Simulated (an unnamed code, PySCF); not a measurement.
Breaking the C1–F2 bond in CH3F (SMILES CF) (multiplicity 1 held, fragments rigid). Energies count from the point at 1.389 Å.
Geometry at that point (charge 0, multiplicity 1):
```csv
atom,x (Å),y (Å),z (Å)
C,-0.6265,0.0911,0.0607
F,0.7421,-0.1079,-0.0719
H,-0.9057,-0.0669,1.1034
H,-0.8646,1.1120,-0.2408
H,-1.1493,-0.6208,-0.5795
```

R- and RO- levels are restricted; in cc, def2 and unpolarised 6-31G sets they are followed outwards from rest. Active spaces are followed from a long bond inwards. Left out are points that failed, MP2 points that dive below the minimum, coupled-cluster points behind a jump of the amplitudes or a sharp parting from full CI or MRCI, small-basis points behind a change of solution, and semi-empirical points at long bonds. Curves can end on different states.

Correlated levels freeze the cores. Rows in 6-31G* carry no dispersion term and start afresh at each structure (6-31G* with six Cartesian d functions).

Run with the unnamed code (Gaussian orbitals); PySCF for 6-31G* rows. Values without a source in brackets are computed.

Energies in kJ/mol.

| R (Å) | R-B3LYP/6-31G* | R-SCS-MP2/cc-pVTZ | R-CCSD(T)/cc-pVTZ | FIC-MRCISD+Q on CASSCF(6,4)/cc-pVTZ |
|---|---|---|---|---|
| 1.111 | 244 | 237 | 236 | 235 |
| 1.250 | 44 | 42 | 41 | 40 |
| 1.389 | 0 | 0 | 0 | 0 |
| 1.528 | 27 | 29 | 29 | 29 |
| 1.667 | 84 | 87 | 87 | 87 |
| 1.876 | 185 | 192 | 188 | 188 |
| 2.084 | 282 | 294 | 280 | 282 |
| 2.431 | 415 | 438 | 386 | 396 |
| 2.779 | 511 | 544 | 399 | 452 |
| 3.195 | 589 | 631 | 216 | 475 |
| 3.751 | 649 | 685 | -357 | 482 |
| 4.446 | left out | 679 | -933 | 484 |

Doubts at one or more of the structures used: a restricted determinant that unrestricted orbitals would lower (R-B3LYP/6-31G*, R-SCS-MP2/cc-pVTZ, R-CCSD(T)/cc-pVTZ); T1 above 0.05 (R-CCSD(T)/cc-pVTZ); other coupled-cluster roots lie near (R-CCSD(T)/cc-pVTZ); active orbitals that take no part (FIC-MRCISD+Q on CASSCF(6,4)/cc-pVTZ).

The unnamed code is a program for electronic structure.
